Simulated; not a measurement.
Molecule: CH₃BClS, charge 0, multiplicity 2. It need not be the lowest isomer of its formula. SMILES: CS[B]Cl
Geometry from a B3LYP-D3(BJ)/def2-TZVP optimisation:
```
C
H 1 1.0866
H 1 1.0866 2 110.26
H 1 1.0878 2 110.04 3 -121.55
S 1 1.8432 2 109.88 4 -117.18
B 5 1.7443 1 105.88 2 -60.74
Cl 6 1.7328 5 130.76 1 0.00
```
Charge 0, spin multiplicity 2.


Quantity: enthalpy of formation at 298 K (from the atomisation energy, B3LYP-D3(BJ)/def2-TZVP harmonic zero-point and thermal terms from the program, and the atoms' enthalpies of formation in the G2/97 table, which holds older values for B and Si; no spin-orbit terms, and no core term in the frozen-core levels), in kJ/mol. Correlated levels leave the core frozen unless marked. UHF or UKS for open shells. No spin-orbit coupling. Non-relativistic. The coupled-cluster limit lacks core correlation, which all-electron functionals hold. Basis-set limits of correlation are two-point, X^-3; Hartree-Fock from the larger set.

```json
[
 {"level": "PBE-D3(BJ)/def2-TZVPD", "program": "unnamed code + dftd3", "enthalpy of formation at 298 K (kJ/mol)": "-61.6"},
 {"level": "BLYP/def2-TZVPD", "program": "unnamed code", "enthalpy of formation at 298 K (kJ/mol)": "66.0"}
]
```

Problem. Estimate the value at CCSD(T)/CBS(aug-cc-pV(T+d)Z,aug-cc-pV(Q+d)Z) as computed with an electronic-structure code.

Solution. 33.9 kJ/mol, so BLYP/def2-TZVPD differs from it by 32.1 kJ/mol.
